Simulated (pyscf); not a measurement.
Single points on ωB97X-D3(BJ)/def2-SVP structures (PySCF, gas phase).

### Question
Estimate the classical barrier height and the reaction energy of HO–Nb(F)(F)(F)–SH + hydrogen fluoride (HF) → HO–Nb(F)(F)(F)–F + H₂S at r²SCAN/def2-TZVP. The step runs on the singlet surface, breaks Nb–S, F–H and forms F–Nb, H–S; take the separated reactants as zero.

### Answer
ΔE‡ = -6.8 kcal/mol, ΔE = -13.2 kcal/mol. ωB97M-D3(BJ)/def2-TZVP gives -3.1 kcal/mol and -13.5 kcal/mol. Zero-point energy shifts the barrier by -0.7 kcal/mol. It is a four-centre exchange, with an imaginary mode of 746i cm⁻¹. On the reactant side the descent ends in an adduct with a F–Nb contact, 7.9 kcal/mol under the separated species and 4.1 kcal/mol under the saddle at ωB97X-D3(BJ)/def2-TZVP. On the product side the descent ends in an adduct with a Nb–S contact (not fully relaxed), 14.9 kcal/mol under the separated species and 20.2 kcal/mol under the saddle at ωB97X-D3(BJ)/def2-TZVP. At r²SCAN the saddle lies under the separated reactants, which points to a path from their complex (located at ωB97X-D3(BJ) alone). What is counted as formed (F–Nb) is already present as a longer contact in the reactant adduct; forming that adduct is a step of its own. What is counted as broken (Nb–S) persists as a longer contact in the product adduct; parting that adduct is a step of its own. One saddle was located; it need not be the lowest between these sides. Elements past Kr carry the def2 core potentials, without spin-orbit coupling.
